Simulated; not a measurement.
Reaction (isomerisation): `C/N=C(\C)S` → `CNCC=S`

Computed with an electronic-structure code on PBE0-D4/def2-TZVP structures; ΔE is electronic, products minus reactants. CCSD(T)/CBS adds triple-zeta CCSD(T) − MP2 to the extrapolated MP2 energy (def2 sets, frozen cores). DFT in def2-TZVPP. B3LYP here is the variant with VWN-RPA as its local correlation; programs differ in this. One conformer a species, not always the lowest.

Task: Is it downhill or uphill in electronic energy at CCSD(T)/CBS, and by how much? (Best estimate.)

Result: The calculation gave: Uphill: ΔE = +12.2 kcal/mol.

Task: What do these levels give: r2SCAN-D4, PBE0-D4, B3LYP-D4, PBE, MP2/def2-TZVPP, CCSD(T)/def2-TZVPP? (An estimate is asked.)

Result: the program gave: r2SCAN-D4 15.8, PBE0-D4 14.4, B3LYP-D4 14.2, PBE 15.1, MP2/def2-TZVPP 13.2, CCSD(T)/def2-TZVPP 12.4 kcal/mol.

Largest T1 diagnostic among the species: 0.014.

From PBE to PBE0 (25 % exact exchange), in def2-TZVPP and without D4, ΔE moves by −1.0 kcal/mol. In def2-TZVPP, CCSD(T) changes the Hartree–Fock value by +0.8 kcal/mol (the triples alone add +0.3 kcal/mol) and MP2 changes it by +1.7 kcal/mol.

Wall times of runs on species here (12 atoms): PBE0-D4/def2-TZVPP single point (2 runs), 2.2 to 3.1 s each; CCSD(T)/def2-TZVPP single point (2 runs), 1.8 to 3 min each. They ran on 4 threads of Arm Neoverse V1 or Intel Xeon Platinum 8488C. The hosts were shared, and the program was a development build.
